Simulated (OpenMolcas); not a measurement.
**CH3AlCl (SMILES [CH3][Al][Cl]) at UHF/6-31G**

Aim: a structure relaxation of CH3AlCl. 

Program for the calculation: OpenMolcas 26.06.

3 further runs of the same task are left out: 3 set aside as unsound or not needed.

### Step 1. The system as given

The species is CH3AlCl (6 atoms), meant as a doublet with charge 0. SMILES: `[CH3][Al][Cl]`. All atoms were displaced at random from a relaxed shape. The run starts from this shape.

Bond lengths: C1–Al2 2.020 Å, Al2–Cl3 2.170 Å, C1–H4 1.132 Å, C1–H5 1.116 Å, C1–H6 0.962 Å. Angles: C1–Al2–Cl3 120.2°, Al2–C1–H4 104.3°, Al2–C1–H5 103.2°, Al2–C1–H6 112.3°, H4–C1–H5 90.0°, H4–C1–H6 123.6°, H5–C1–H6 119.9°.

### Step 2. A geometry optimisation at UHF/6-31G

Input file calc.inp:

```
&GATEWAY
Coord
6
angstrom
C       -0.503677       0.401211      -0.500760
Al       0.097772      -1.347974       0.311458
Cl       2.063968      -1.514821       1.213827
H        0.177840       1.174601      -0.033935
H       -1.331351       0.724364       0.174089
H       -0.657636       0.329335      -1.447622
Basis=6-31G
Group=NoSym
>>> EXPORT MOLCAS_MAXITER=50
>>> Do While
&SEWARD
&SCF
UHF
Spin=2
PrOrbitals=1 1
&SLAPAF
>>> EndDo
```

Run with:

```sh
$ export MOLCAS_MEM=1860
$ pymolcas calc.inp > calc.log
```

The program printed:

```text
--- Start Module: gateway ---
[...]
--- Stop Module: gateway /rc=_RC_ALL_IS_WELL_ ---
[...]
      Basis functions           41
[...]
       Convergence after  14 Iterations
[...]
::    Total SCF energy                               -740.9704041363
[...]
 *              Molecular gradients               *
 **************************************************
  Irreducible representation: a
 ------------------------------------------------------------------------------------------
                              X                       Y                       Z
 ------------------------------------------------------------------------------------------
  C1               -3.05164798828033E-02   -2.39635979507344E-02   -1.88737140077782E-01
  AL2               2.04527704139306E-02    4.29494855171519E-04    1.22317166972747E-02
  CL3              -1.80102321730100E-02   -4.06499322682219E-04   -8.22713408501130E-03
  H4               -4.46666996243661E-03    1.55296399064122E-02    3.92509116489577E-02
  H5                1.14953195897847E-02    1.63614354175792E-02    2.83604775736799E-02
  H6                2.10452920145576E-02   -7.95047290572842E-03    1.17121168242894E-01
 ------------------------------------------------------------------------------------------
[...]
--- Start Module: slapaf ---
[...]
 Geometry is converged in  26 iterations to a Minimum Structure
*****************************************************************************************************************
*****************************************************************************************************************
++ Geometry section
********************************************************************************
  Geometrical information of the final structure
********************************************************************************
  NOTE: on convergence the final predicted structure will be printed here.
  This is not identical to the structure printed in the head of the output.
 *********************************************************
[...]
--- Stop Module: slapaf /rc=_RC_INVOKED_OTHER_MODULE_ ---
--- Start Module: last_energy ---
[...]
       Convergence after   7 Iterations
[...]
::    Total SCF energy                               -741.0018151147
[...]
      Total spin, S                                     0.5033710276
[...]
      Total electronic charge=   39.000000
      Total            charge=   -0.000000
[...]
      Dipole Moment (debye):
      Origin of the operator (angstrom)=    0.8752   -1.0813    0.5523
                   X= -4.0472E+00               Y=  1.0740E+00               Z= -1.2647E-02           Total=  4.1873E+00
      Quadrupole Moment (debye*angstrom):
[...]
--- Stop Module: last_energy /rc=_RC_ALL_IS_WELL_ ---
[...]
```

Wall time 67 s (1 thread of Arm Neoverse V1, shared host); peak memory 0.38 GiB.

The path in brief:

```tsv
step	energy from the first frame kept (eV)	largest force (eV/Å)
0	0.0000	9.9082
2	-0.8055	0.5936
4	-0.8428	0.3153
6	-0.8461	0.0435
8	-0.8462	0.0165
10	-0.8465	0.0708
12	-0.8471	0.1111
14	-0.8487	0.1385
16	-0.8513	0.1705
18	-0.8536	0.1191
20	-0.8546	0.0436
22	-0.8547	0.0140
24	-0.8547	0.0041
25	-0.8547	0.0018
```

After the run. Bond lengths: C1–Al2 1.994 Å, Al2–Cl3 2.248 Å, C1–H4 1.087 Å, C1–H5 1.084 Å, C1–H6 1.087 Å. Angles: C1–Al2–Cl3 114.7°, Al2–C1–H4 109.8°, Al2–C1–H5 111.7°, Al2–C1–H6 109.8°, H4–C1–H5 108.8°, H4–C1–H6 107.7°, H5–C1–H6 108.8°.

### Step 3. Outcome

Level: UHF/6-31G.

| quantity | value |
| --- | --- |
| total energy at the end | -741.00182 Eh |
| dipole moment | 4.19 D |
| HOMO energy (highest over α and β) | -8.79 eV |
| LUMO energy (lowest over α and β) | 0.24 eV |
| ⟨S²⟩ | 0.757 |

**Reading.** At the final geometry: Bond lengths: C1–Al2 1.994 Å, Al2–Cl3 2.248 Å, C1–H4 1.087 Å, C1–H5 1.084 Å, C1–H6 1.087 Å. Angles: C1–Al2–Cl3 114.7°, Al2–C1–H4 109.8°, Al2–C1–H5 111.7°, Al2–C1–H6 109.8°, H4–C1–H5 108.8°, H4–C1–H6 107.7°, H5–C1–H6 108.8°. The optimisation took 25 steps and changed the energy by -0.855 eV. Mulliken charges run from -0.92 on C1 to +0.89 on Al2; they depend strongly on the basis.
